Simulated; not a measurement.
## Nudged elastic band run: BClH4O

Input file:

```yaml
crystal:
  periodic: [false, false, false]
  atoms:
    - { symbol: B, position_ang: [-0.043692, -0.532584, 0.128499] }
    - { symbol: O, position_ang: [-0.046421, -0.767843, 1.449092] }
    - { symbol: H, position_ang: [-0.931805, -0.754815, 1.840564] }
    - { symbol: H, position_ang: [0.996757, -0.517572, -0.468782] }
    - { symbol: Cl, position_ang: [-1.561706, -0.248236, -0.748264] }
    - { symbol: H, position_ang: [-0.348508, 2.617816, 0.666306] }
    - { symbol: H, position_ang: [0.107475, 2.464533, 1.253184] }
basis:
  gaussian: { orbitals: def2-SVP }
hamiltonian:
  xc: r2scan
neb:
  order_check: false
  images: 3
  f_tol: 0.05
  max_iterations: 60
  climbing: false
  final_atoms:
    - { symbol: B, position_ang: [0.03037356, 0.41480578, -0.04777432] }
    - { symbol: O, position_ang: [-0.08764084, 0.2996828, 1.61165354] }
    - { symbol: H, position_ang: [-0.494048, -0.56542031, 1.79840561] }
    - { symbol: H, position_ang: [0.81620971, -0.46124617, -0.32024729] }
    - { symbol: Cl, position_ang: [-1.69817369, 0.0549423, -0.60322898] }
    - { symbol: H, position_ang: [0.35941837, 1.56646501, -0.20844984] }
    - { symbol: H, position_ang: [-0.7540391, 0.95206959, 1.89024027] }
  initial_path:
    images:
      - { positions_ang: [[-0.043692, -0.532584, 0.128499], [-0.046421, -0.767843, 1.449092], [-0.931805, -0.754815, 1.840564], [0.996757, -0.517572, -0.468782], [-1.561706, -0.248236, -0.748264], [-0.348508, 2.617816, 0.666306], [0.107475, 2.464533, 1.253184]] }
      - { positions_ang: [[-0.02646127, -0.27418131, 0.06668353], [-0.02379546, -0.37590705, 1.60682708], [-0.92319129, -0.49783825, 1.97555612], [1.00754166, -0.28242731, -0.53157742], [-1.59282746, -0.1241929, -0.83322179], [-0.25691676, 2.00773406, 0.55811107], [-0.01224943, 1.80811176, 1.27822042]] }
      - { positions_ang: [[-0.00923054, -0.01577863, 0.00486806], [-0.00116991, 0.01602891, 1.76456215], [-0.91457758, -0.2408615, 2.11054825], [1.01832631, -0.04728263, -0.59437285], [-1.62394892, -0.0001498, -0.91817958], [-0.16532552, 1.39765211, 0.44991613], [-0.13197385, 1.15169053, 1.30325684]] }
      - { positions_ang: [[0.01057151, 0.19951358, -0.02145313], [-0.04440538, 0.15785585, 1.68810785], [-0.70431279, -0.4031409, 1.95447693], [0.91726801, -0.2542644, -0.45731007], [-1.6610613, 0.02739625, -0.76070428], [0.09704643, 1.48205856, 0.12073315], [-0.44300648, 1.05188006, 1.59674855]] }
      - { positions_ang: [[0.03037356, 0.41480578, -0.04777432], [-0.08764084, 0.2996828, 1.61165354], [-0.494048, -0.56542031, 1.79840561], [0.81620971, -0.46124617, -0.32024729], [-1.69817369, 0.0549423, -0.60322898], [0.35941837, 1.56646501, -0.20844984], [-0.7540391, 0.95206959, 1.89024027]] }
```

Command:

```bash
$ dft run input.yaml --threads 1 --pin off --max-ram 2048MiB --backend cpu --events-out ev --progress --plain --runs-dir out
```

Output, in part (warnings, iteration lines, the closing report on the highest movable image, with atoms numbered from 0):

```
NEB end point (image 0): max|allowed force component| = 1.946e-2 eV/Å (the criterion of neb.relax_end_points is 1.000e-2)
NEB end point (image 4): max|allowed force component| = 1.881e-2 eV/Å (the criterion of neb.relax_end_points is 1.000e-2)
NEB iter   1: max|band force component| = 4.287e0 eV/Å  barrier→ = 3.2708 eV  barrier← = 2.5106 eV  Δτ_max = 0.2000 Å  (129 SCF iters)
NEB iter   2: max|band force component| = 2.529e0 eV/Å  barrier→ = 2.1356 eV  barrier← = 1.3754 eV  Δτ_max = 0.2000 Å  (99 SCF iters)
NEB iter   3: max|band force component| = 3.534e0 eV/Å  barrier→ = 1.8531 eV  barrier← = 1.0929 eV  Δτ_max = 0.0988 Å  (91 SCF iters)
NEB iter   4: max|band force component| = 1.548e0 eV/Å  barrier→ = 1.5839 eV  barrier← = 0.8237 eV  Δτ_max = 0.1971 Å  (90 SCF iters)
NEB iter   5: max|band force component| = 1.182e0 eV/Å  barrier→ = 1.7618 eV  barrier← = 1.0016 eV  Δτ_max = 0.1968 Å  (86 SCF iters)
NEB iter   6: max|band force component| = 7.766e-1 eV/Å  barrier→ = 1.6886 eV  barrier← = 0.9284 eV  Δτ_max = 0.1122 Å  (84 SCF iters)
NEB iter   7: max|band force component| = 3.312e-1 eV/Å  barrier→ = 1.5827 eV  barrier← = 0.8225 eV  Δτ_max = 0.0785 Å  (83 SCF iters)
NEB iter   8: max|band force component| = 2.002e-1 eV/Å  barrier→ = 1.4420 eV  barrier← = 0.6818 eV  Δτ_max = 0.0663 Å  (83 SCF iters)
NEB iter   9: max|band force component| = 1.574e-1 eV/Å  barrier→ = 1.3153 eV  barrier← = 0.5551 eV  Δτ_max = 0.0096 Å  (84 SCF iters)
NEB iter  10: max|band force component| = 8.066e-2 eV/Å  barrier→ = 1.3137 eV  barrier← = 0.5535 eV  Δτ_max = 0.0123 Å  (74 SCF iters)
NEB iter  11: max|band force component| = 2.605e-2 eV/Å  barrier→ = 1.3200 eV  barrier← = 0.5598 eV  Δτ_max = 0.0000 Å  (153 SCF iters)
Total energy: -15303.13464574 eV, -562.3798253936 hartree
Atom 0 at    -0.055969     0.123492     0.220567 Å, force    -0.147343    -0.937035     0.536447 eV/Å
Atom 1 at    -0.049867    -0.255379     1.602654 Å, force     0.015150    -0.906993    -0.082804 eV/Å
Atom 2 at    -0.969485    -0.371354     1.870547 Å, force    -0.094945    -0.180640     0.243048 eV/Å
Atom 3 at     0.955502    -0.027113    -0.419562 Å, force    -0.002531     0.253369     0.121571 eV/Å
Atom 4 at    -1.617542    -0.142477    -0.655080 Å, force     0.059468     0.144312    -0.053874 eV/Å
Atom 5 at     0.000271     1.632676     0.355249 Å, force    -0.141689     0.501169     0.793333 eV/Å
Atom 6 at    -0.090810     1.301454     1.146224 Å, force     0.311890     1.125818    -1.557722 eV/Å
Dipole moment:    -0.085974     0.301795     0.269091 e Å
```

It converged. Neighbouring images differ by up to 1.2 eV, so the band resolves the path poorly. No image climbed, so the highest image needn't sit at the top of the path. So few images can step over the top or miss a turn of the path. The orbitals stay closed-shell, which can raise the energy where a bond breaks towards radicals; this wasn't checked here.

Final band (atoms are numbered from 1 in the order of the input):

| image | path coordinate (Å) | energy (eV) | H6–H7 (Å) | B1–H6 (Å) | O2–H7 (Å) |
| --- | --- | --- | --- | --- | --- |
| 0 | 0.00 | 0.00 | 0.76 | 3.21 | 3.24 |
| 1 | 0.98 | 0.09 | 0.76 | 2.46 | 2.44 |
| 2 | 1.97 | 1.32 | 0.86 | 1.52 | 1.62 |
| 3 | 2.95 | 0.88 | 1.91 | 1.22 | 0.97 |
| 4 | 3.93 | 0.76 | 2.45 | 1.21 | 0.97 |

Run time: 98 s on 1 thread of Arm Neoverse V1, with other jobs on the host, peak memory 0.12 GiB.
